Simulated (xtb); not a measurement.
Here is a job for xtb: the CHCl2 radical in an excited quartet state (its ground state is a doublet), at a fixed geometry that isn't relaxed for the quartet.
```
$ xtb mol.xyz --gfn 2 --chrg 0 --uhf 3 --json

# file mol.xyz
4

C      0.14277263    -0.00896264     0.68359394
Cl    -0.04722300     1.45620990    -0.14607964
Cl    -0.05344861    -1.45182812    -0.18290682
H      0.85478161    -0.02071447     1.49120632
```

**Question.** What does this run give for the partial charges in atom order, total energy, dipole moment?

**Answer.** 
The partial charges in atom order is C1 -0.06, Cl2 -0.01, Cl3 -0.01, H4 0.08. The total energy is -11.409954 Ha and the dipole moment comes out as 1.69 D.
